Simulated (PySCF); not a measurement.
# [CF3]− (SMILES F[C-](F)F): QCISD(T)/STO-3G

Aim: the energy change on altering one bond length of [CF3]− at QCISD(T)/STO-3G, from 2 runs. Input form: a Python script.

The calculation is run with PySCF 2.14.0.

8 further runs of the same task are left out: 8 set aside as unsound or not needed.

## 1. Starting point

[CF3]−: 4 atoms, total charge -1, spin state singlet. As SMILES, `F[C-](F)F`. The shape is that of a PBE0-D4/def2-TZVPD optimisation.

Bond lengths: F1–C2 1.420 Å, C2–F3 1.420 Å, C2–F4 1.420 Å. Angles: F1–C2–F3 100.0°, F1–C2–F4 100.0°, F3–C2–F4 100.0°.

## 2. The energy at QCISD(T)/STO-3G

start.xyz reads:

```xyz
4

F     -1.222100     0.038800     0.331900
C     -0.066700    -0.100500    -0.481500
F      0.670200    -1.034400     0.293700
F      0.618700     1.096100    -0.144200
```

run.py reads:

```python
from pyscf import gto, cc

system = gto.M(
    atom='start.xyz',
    charge=-1,
    max_memory=1860,
    spin=0,
    verbose=3,
    basis='sto-3g',
)

hf = system.RHF()
hf.conv_tol = 1e-10
hf.kernel()
if not hf.converged:
    hf = hf.newton().run(hf.mo_coeff, hf.mo_occ)

mycc = cc.QCISD(hf, frozen=4)
mycc.kernel()
e_t = mycc.qcisd_t()
e_tot = mycc.e_tot + e_t
print('Final energy', e_tot)
```

Started as:

```sh
$ OMP_NUM_THREADS=1 python run.py
```

What it wrote:

```text
converged SCF energy = -331.316349577863
E(QCISD) = -331.4142279960553  E_corr = -0.09787841819226969
QCISD(T) correction = -0.00256892860224045
Final energy -331.41679692465755
```

It took 0.89 s on 1 thread of Arm Neoverse V2, shared host; peak memory 0.11 GiB.

## 3. The distorted shape

input.py reads:

```python
from pyscf import gto, cc

system = gto.Mole()
system.atom = [
    ('F', (-2.146396, 0.150237, 0.982603)),
    ('C', (-0.066700, -0.100500, -0.481500)),
    ('F', (0.670200, -1.034400, 0.293700)),
    ('F', (0.618700, 1.096100, -0.144200)),
]
system.max_memory = 1860
system.basis = 'sto-3g'
system.charge = -1
system.verbose = 3
system.build()

mf = system.RHF()
mf.conv_tol = 1e-10
mf.kernel()
if not mf.converged:
    mf = mf.newton().run(mf.mo_coeff, mf.mo_occ)

mycc = cc.QCISD(mf, frozen=4)
mycc.kernel()
e_t = mycc.qcisd_t()
energy = mycc.e_tot + e_t
print('Final energy', energy)
```

Started as:

```sh
$ OMP_NUM_THREADS=1 python input.py
```

What it wrote:

```text
converged SCF energy = -331.088886059652
E(QCISD) = -331.27597586088  E_corr = -0.18708980122757
QCISD(T) correction = -0.00567419905938586
Final energy -331.28165005993935
```

It took 0.89 s on 1 thread of Arm Neoverse V2, shared host; peak memory 0.12 GiB.

## 4. Summary of results

Level: QCISD(T)/STO-3G, 4 core orbitals frozen.

```
                                                              quantity          value
                                             first shape: total energy  -331.41680 Eh
                      first shape: HOMO energy (Hartree–Fock orbitals)        2.70 eV
                      first shape: LUMO energy (Hartree–Fock orbitals)       25.45 eV
    first shape: HOMO–LUMO gap (to an unbound level, set by the basis)       22.74 eV
              first shape: correlation energy (4 core orbitals frozen)     -100.4 mEh
                                           first shape: (T) correction      -2.57 mEh
                                            first shape: T1 diagnostic          0.009
                                         distorted shape: total energy  -331.28165 Eh
                  distorted shape: HOMO energy (Hartree–Fock orbitals)        4.73 eV
                  distorted shape: LUMO energy (Hartree–Fock orbitals)       13.31 eV
distorted shape: HOMO–LUMO gap (to an unbound level, set by the basis)        8.57 eV
          distorted shape: correlation energy (4 core orbitals frozen)     -192.8 mEh
                                       distorted shape: (T) correction      -5.67 mEh
                                        distorted shape: T1 diagnostic          0.072
     energy change with the F1–C2 bond stretched from 1.420 to 2.556 Å       3.678 eV
```

What this shows: With the F1–C2 bond stretched from 1.420 to 2.556 Å the energy rises by 3.68 eV (355 kJ/mol). The first shape isn't relaxed at this level, so the change isn't measured from a minimum. The minimal basis adds a large error of its own. The triples (first shape) make up 2.6 % of the correlation energy. The HOMO (first shape) lies at positive energy, 2.70 eV: the electron is unbound at this level or held by a compact basis; values depend on the basis. The T1 diagnostic (distorted shape) of 0.072 is above the customary mark for such species, so a single reference may not serve. The triples (distorted shape) make up 2.9 % of the correlation energy. The HOMO (distorted shape) lies at positive energy, 4.73 eV: the electron is unbound at this level or held by a compact basis; values depend on the basis.
